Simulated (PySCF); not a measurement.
Predicted microwave data (PBE0-D3(BJ)/def2-SVP geometry optimisation, gas phase (PySCF)) for one isomer of C14H10:

| Item | Value |
| --- | --- |
| Rotational constants | A = 2843, B = 248.1, C = 228.6 MHz |
| Dipole components | \|μa\| = 0.00 D, \|μb\| = 0.00 D, \|μc\| = 0.00 D |
| Inertial defect | -4.28 u·Å² |
| κ | -0.99 |

Task: Which candidate fits, each taken in the one conformer that was computed?
A. phenanthrene, `c1ccc2c(c1)ccc1ccccc12`
B. tolan, `C(#Cc1ccccc1)c1ccccc1`
C. anthracene, `c1ccc2cc3ccccc3cc2c1`

Result: B. It is C(#Cc1ccccc1)c1ccccc1, a near-prolate asymmetric top, point group D2. The candidates at the same level (rigid rotor, commonest isotopes):

```
                SMILES  A (MHz)  B (MHz)  C (MHz)  μa (D)  μb (D)  μc (D)  Δ (u·Å²)  point group                        rotor
  c1ccc2cc3ccccc3cc2c1     2149    452.5    373.8    0.00    0.00    0.00      0.00          D2h  near-prolate asymmetric top
c1ccc2c(c1)ccc1ccccc12     1617    552.8    412.0    0.00    0.04    0.00      0.00          C2v               asymmetric top
 C(#Cc1ccccc1)c1ccccc1     2843    248.1    228.6    0.00    0.00    0.00     -4.28           D2  near-prolate asymmetric top
```

`c1ccc2c(c1)ccc1ccccc12` has B 123 % too high; `c1ccc2cc3ccccc3cc2c1` has B 82 % too high. No structure here is proved a minimum.

Time and hardware: 3 timed runs behind this (PBE0-D3(BJ)/def2-SVP geometry optimisation; inputs of 24 atoms) took 2 to 3.2 min of wall time each, on 2 threads of various Intel Xeon processors. The hosts were shared with other jobs, which can slow a run.
